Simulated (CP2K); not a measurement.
**PH2 (SMILES [PH2]), step by step**

Aim: energy and gradient (doublet PH2, UCAM-B3LYP/TZVP-MOLOPT-PBE0-GTH), then energy and forces (singlet [PH2]+, CAM-B3LYP/TZVP-MOLOPT-PBE0-GTH), then energy and forces (doublet PH2, UCAM-B3LYP/TZVP-MOLOPT-PBE0-GTH), then energy and gradient (singlet [PH2]+, CAM-B3LYP/TZVP-MOLOPT-PBE0-GTH), then energy and gradient (doublet PH2, UCAM-B3LYP/TZVP-MOLOPT-PBE0-GTH), then energy and forces (singlet [PH2]+, CAM-B3LYP/TZVP-MOLOPT-PBE0-GTH) of H2P. The setting varied is the eps schwarz. 

The calculation is run with CP2K 2026.2.

6 further runs of the same task are left out: 6 set aside as unsound or not needed.

## 1. The molecule

PH2 has 3 atoms, charge 0, and is taken as a doublet. As SMILES, `[PH2]`. Geometry: relaxed at GFN2-xTB.

Bond lengths: P1–H2 1.392 Å, P1–H3 1.392 Å. Angles: H2–P1–H3 91.4°.

## 2. Energy and forces at UCAM-B3LYP/TZVP-MOLOPT-PBE0-GTH (core potential, admm exchange PBEX, admm type ADMM2, eps schwarz 1e-07) (run 1)

File molecule.xyz:

```xyz
3

P      0.514470    -0.302750     0.252680
H      0.111510     1.027360     0.172420
H     -0.625980    -0.724620    -0.425100
```

File job.inp:

```
&force_eval
  method QUICKSTEP
  &dft
    basis_set_file_name BASIS_MOLOPT_UZH
    basis_set_file_name BASIS_ADMM_UZH
    potential_file_name POTENTIAL_UZH
    multiplicity 2
    uks T
    ! Quickstep
    &qs
      method GPW
      eps_default 1.0E-10
    &end
    ! real-space grids
    &mgrid
      cutoff 400
      rel_cutoff 50
      ngrids 4
    &end
    ! cluster boundary conditions
    &poisson
      periodic NONE
      poisson_solver MULTIPOLE
    &end
    &scf
      scf_guess ATOMIC
      eps_scf 1.0E-06
      max_scf 150
      added_mos 5
      &diagonalization
        algorithm STANDARD
      &end
      &mixing
        method DIRECT_P_MIXING
        alpha 0.4
      &end
    &end
    ! functional
    &xc
      &xc_functional
        &hyb_gga_xc_cam_b3lyp
        &end
      &end
      ! exact exchange
      &hf
        fraction 1.0
        &screening
          eps_schwarz 1.0E-07
        &end
        &interaction_potential
          potential_type MIX_CL
          scale_coulomb 0.19
          scale_longrange 0.46
          omega 0.33
        &end
        &memory
          max_memory 1750
        &end
      &end
    &end
    &auxiliary_density_matrix_method
      admm_type ADMM2
      exch_correction_func PBEX
    &end
    &print
      &moments
        periodic F
        reference COM
        max_moment 1
      &end
      &mo ON
        energies T
        occupation_numbers T
        ndigits 6
        &each
          qs_scf 0
        &end
        add_last NUMERIC
      &end
      &hirshfeld OFF
      &end
    &end
  &end
  &subsys
    &cell
      abc 8.1 8.8 7.7
      periodic NONE
    &end
    &topology
      coord_file_name molecule.xyz
      coord_file_format XYZ
      &center_coordinates
      &end
    &end
    &kind P
      basis_set ORB TZVP-MOLOPT-PBE0-GTH-q5
      basis_set AUX_FIT admm-dzp-q5
      potential GTH-PBE0-q5
    &end
    &kind H
      basis_set ORB TZVP-MOLOPT-PBE0-GTH-q1
      basis_set AUX_FIT admm-dzp-q1
      potential GTH-PBE0-q1
    &end
  &end
  &print
    &forces ON
    &end
  &end
&end

&global
  project job
  run_type ENERGY_FORCE
  print_level MEDIUM
&end
```

Launch:

```sh
$ OMP_NUM_THREADS=2 cp2k.psmp -i job.inp > job.out 2>&1
```

The program printed, cut to the lines that bear on the results:

```text
CP2K| version string:                                       CP2K version 2026.2
[...]
 GLOBAL| Method name                                                        CP2K
[...]
 GLOBAL| Run type                                                   ENERGY_FORCE
[...]
 DFT| Spin unrestricted (spin-polarized) Kohn-Sham calculation               UKS
 DFT| Multiplicity                                                             2
[...]
 DFT| Charge                                                                   0
[...]
 FUNCTIONAL| HYB_GGA_XC_CAM_B3LYP:
[...]
 QS| Method:                                                                 GPW
[...]
 QS| Density cutoff [a.u.]:                                                200.0
[...]
 QS| Relative density cutoff [a.u.]:                                        25.0
[...]
                             - Atoms:                                          3
[...]
                             - Spherical basis functions:                     29
[...]
 Number of electrons:                                                          4
[...]
     1 P_Mix/Diag. 0.40E+00    2.2     0.26143543        -7.4765102081 -7.48E+00
[...]
    17 DIIS/Diag.  0.42E-06    2.0     0.00000057        -7.7095586215 -9.12E-12
  *** SCF run converged in    17 steps ***
[...]
  Overlap energy of the core charge distribution:               0.00000003498130
  Self energy of the core charge distribution:                -19.94356736489884
  Core Hamiltonian energy:                                      4.59807988303205
  Hartree energy:                                               9.96013200633848
  Exchange-correlation energy:                                 -1.42109857026051
  Hartree-Fock Exchange energy:                                -0.90310461070537
  Total energy:                                                -7.70955862151289
[...]
  Ideal and single determinant S**2 :                    0.750000       0.757449
[...]
                     Mulliken Population Analysis
 #  Atom  Element  Kind  Atomic population (alpha,beta) Net charge  Spin moment
       1     P        1         2.989833     1.966157     0.044009     1.023676
       2     H        2         0.505437     0.517255    -0.022691    -0.011818
       3     H        2         0.504730     0.516588    -0.021318    -0.011858
 # Total charge and spin        4.000000     3.000000    -0.000000     1.000000
[...]
  Dipole moment [Debye]
    X= -0.5585648E+00 Y=  0.3204543E+00 Z= -0.2765038E+00  Total=      0.7008138
  Decoupling Energy:                                               0.0000408211
 ENERGY| Total FORCE_EVAL ( QS ) energy [hartree]             -7.709558621514161
 FORCES| Atomic forces [hartree/bohr]
 FORCES|   Atom     x               y               z               |f|
 FORCES|      1  7.58229362E-03 -4.52348678E-03  3.70226840E-03   9.57391772E-03
 FORCES|      2 -1.49336008E-03  7.76183201E-03  7.68621541E-06   7.90419000E-03
 FORCES|      3 -6.08837326E-03 -3.22525295E-03 -3.72546764E-03   7.83260204E-03
 FORCES| Sum     5.60278665E-07  1.30922746E-05 -1.55130234E-05
 FORCES| Total atomic force                                       2.03070298E-05
[...]
```

Run time: 38 s. Hardware: 2 threads of Arm Neoverse V1, shared host; peak memory 0.92 GiB.

## 3. The singlet cation: energy and gradient at CAM-B3LYP/TZVP-MOLOPT-PBE0-GTH (core potential, admm exchange PBEX, admm type ADMM2, eps schwarz 1e-07) (run 2)

molecule.xyz is that of step 2.

File molecule.inp:

```
&FORCE_EVAL
 METHOD Quickstep
 &DFT
  BASIS_SET_FILE_NAME BASIS_MOLOPT_UZH
  BASIS_SET_FILE_NAME BASIS_ADMM_UZH
  POTENTIAL_FILE_NAME POTENTIAL_UZH
  CHARGE 1
  # Quickstep
  &QS
   METHOD GPW
   EPS_DEFAULT 1.0E-10
  &END QS
  &MGRID
   CUTOFF 400
   REL_CUTOFF 50
   NGRIDS 4
  &END MGRID
  &POISSON
   PERIODIC NONE
   POISSON_SOLVER MULTIPOLE
  &END POISSON
  &SCF
   SCF_GUESS ATOMIC
   EPS_SCF 1.0E-06
   MAX_SCF 50
   &OT
    MINIMIZER CG
    PRECONDITIONER FULL_ALL
   &END OT
   &OUTER_SCF
    EPS_SCF 1.0E-06
    MAX_SCF 8
   &END OUTER_SCF
  &END SCF
  &XC
   &XC_FUNCTIONAL
    &HYB_GGA_XC_CAM_B3LYP
    &END HYB_GGA_XC_CAM_B3LYP
   &END XC_FUNCTIONAL
   &HF
    FRACTION 1.0
    &SCREENING
     EPS_SCHWARZ 1.0E-07
    &END SCREENING
    &INTERACTION_POTENTIAL
     POTENTIAL_TYPE MIX_CL
     SCALE_COULOMB 0.19
     SCALE_LONGRANGE 0.46
     OMEGA 0.33
    &END INTERACTION_POTENTIAL
    &MEMORY
     MAX_MEMORY 1750
    &END MEMORY
   &END HF
  &END XC
  &AUXILIARY_DENSITY_MATRIX_METHOD
   ADMM_TYPE ADMM2
   EXCH_CORRECTION_FUNC PBEX
  &END AUXILIARY_DENSITY_MATRIX_METHOD
  &PRINT
   &MOMENTS
    PERIODIC F
    REFERENCE COM
    MAX_MOMENT 1
   &END MOMENTS
   &MO_CUBES
    NLUMO 1
    NHOMO -1
    WRITE_CUBE F
   &END MO_CUBES
   &HIRSHFELD OFF
   &END HIRSHFELD
  &END PRINT
 &END DFT
 &SUBSYS
  &CELL
   ABC 8.1 8.8 7.7
   PERIODIC NONE
  &END CELL
  &TOPOLOGY
   COORD_FILE_NAME molecule.xyz
   COORD_FILE_FORMAT XYZ
   &CENTER_COORDINATES
   &END CENTER_COORDINATES
  &END TOPOLOGY
  &KIND P
   BASIS_SET ORB TZVP-MOLOPT-PBE0-GTH-q5
   BASIS_SET AUX_FIT admm-dzp-q5
   POTENTIAL GTH-PBE0-q5
  &END KIND
  &KIND H
   BASIS_SET ORB TZVP-MOLOPT-PBE0-GTH-q1
   BASIS_SET AUX_FIT admm-dzp-q1
   POTENTIAL GTH-PBE0-q1
  &END KIND
 &END SUBSYS
 &PRINT
  &FORCES ON
  &END FORCES
 &END PRINT
&END FORCE_EVAL
&GLOBAL
 PROJECT molecule
 RUN_TYPE ENERGY_FORCE
 PRINT_LEVEL MEDIUM
&END GLOBAL
```

Launch:

```sh
$ OMP_NUM_THREADS=2 cp2k.psmp -i molecule.inp > molecule.out 2>&1
```

The program printed, cut to the lines that bear on the results:

```text
CP2K| version string:                                       CP2K version 2026.2
[...]
 GLOBAL| Method name                                                        CP2K
[...]
 GLOBAL| Run type                                                   ENERGY_FORCE
[...]
 DFT| Spin restricted Kohn-Sham (RKS) calculation                            RKS
 DFT| Multiplicity                                                             1
[...]
 DFT| Charge                                                                   1
[...]
 FUNCTIONAL| HYB_GGA_XC_CAM_B3LYP:
[...]
 QS| Method:                                                                 GPW
[...]
 QS| Density cutoff [a.u.]:                                                200.0
[...]
 QS| Relative density cutoff [a.u.]:                                        25.0
[...]
                             - Atoms:                                          3
[...]
                             - Spherical basis functions:                     29
[...]
 Number of electrons:                                                          6
[...]
     1 OT CG       0.15E+00    1.5     0.17850266        -7.0433776520 -7.04E+00
[...]
    11 OT CG       0.23E+00    1.2     0.00000028        -7.3452630130 -1.03E-11
  *** SCF run converged in    11 steps ***
[...]
  Overlap energy of the core charge distribution:               0.00000003498130
  Self energy of the core charge distribution:                -19.94356736489884
  Core Hamiltonian energy:                                      4.30597041430637
  Hartree energy:                                              10.33375691258084
  Exchange-correlation energy:                                 -1.25563148686805
  Hartree-Fock Exchange energy:                                -0.78579152313600
  Total energy:                                                -7.34526301303438
[...]
 HOMO - LUMO gap [eV] :    7.030026
[...]
 ENERGY| Total FORCE_EVAL ( QS ) energy [hartree]             -7.345263013033739
 FORCES| Atomic forces [hartree/bohr]
 FORCES|   Atom     x               y               z               |f|
 FORCES|      1  7.55691371E-03 -4.54734782E-03  3.87867235E-03   9.63480234E-03
 FORCES|      2 -1.51158137E-03  7.98698066E-03 -1.66733089E-07   8.12875995E-03
 FORCES|      3 -6.06179288E-03 -3.41345413E-03 -3.88286351E-03   7.96703402E-03
 FORCES| Sum    -1.64605447E-05  2.61787087E-05 -4.35789275E-06
 FORCES| Total atomic force                                       3.12292419E-05
[...]
```

Run time: 24 s. Hardware: 2 threads of Arm Neoverse V1, shared host; peak memory 0.75 GiB.

Run 3 isn't shown in full; the table further down has it.

(Part 1 of 2 ends here.)
